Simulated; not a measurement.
A run for the program: R-PBE0/def2-TZVPPD on SiH4 (SMILES [SiH4]) with ghost functions, monomers drawn apart or pushed together. Files ending in .json are basis or fitting sets from the Basis Set Exchange.

Input:
```yaml
crystal:
  periodic: [false, false, false]
  atoms:
    - {symbol: Si, position_ang: [0.18319018, 0.13841816, 0.10814634]}
    - {symbol: H, position_ang: [-0.21476420, 0.16738880, -1.31923529]}
    - {symbol: H, position_ang: [-0.23661418, -1.15587201, 0.69274846]}
    - {symbol: H, position_ang: [-0.51448566, 1.23481046, 0.81859879]}
    - {symbol: H, position_ang: [1.64530193, 0.30294759, 0.22479007]}
basis:
  gaussian:
    orbitals: def2-TZVPPD.json
    ghost_atoms:
      - {symbol: C, position_ang: [-1.53955337, -0.16538326, 5.23386411]}
      - {symbol: C, position_ang: [-0.09458012, -0.08502254, 5.10054140]}
      - {symbol: N, position_ang: [1.04705365, -0.02131882, 4.98248235]}
      - {symbol: H, position_ang: [-1.97744015, 0.83029443, 5.16312211]}
      - {symbol: H, position_ang: [-1.95027882, -0.78644576, 4.43761535]}
      - {symbol: H, position_ang: [-1.80611504, -0.60166788, 6.19653512]}
hamiltonian:
  xc: {name: PBE0}
scf: {lower_state_search: off}
```

The log:

```
WARN dft: RAYON_NUM_THREADS=2 ignored (pool sized by the plan → 2); use --threads N
Functional definition: PBE0
these checks for a lower state are left out or cut short: stability, starts, cluster_reference, orbital_swaps, neighbouring_geometries, increment
integrals: 0.18 GiB planned
1203 factors; their error is unknown
mean field: 1.51 GiB planned
mean field evaluation 1: about -7938.8122 eV, gradient 8.9e0 eV
mean field evaluation 2: about -7939.0405 eV, gradient 4.0e0 eV
mean field evaluation 4: about -7939.0878 eV, gradient 8.5e-2 eV
mean field evaluation 8: about -7939.1023 eV, gradient 2.6e-4 eV
mean field -7939.10232953 eV, -291.7566292935 hartree, gradient 3.9e-6 eV, S^2 0.000000; 0 other end points of the search recorded, 0 dependent functions left out
reference -7939.10235751 eV, -291.7566303218 hartree; 9, 9 occupied and 269, 269 virtual orbitals, 1203 factors
Total energy: -7939.10235751 eV, -291.7566303218 hartree
Checks for a lower state left out: stability, starts, cluster_reference, orbital_swaps, neighbouring_geometries, increment
```

The run converged.

Cost: about 4 core-seconds (a rough figure).
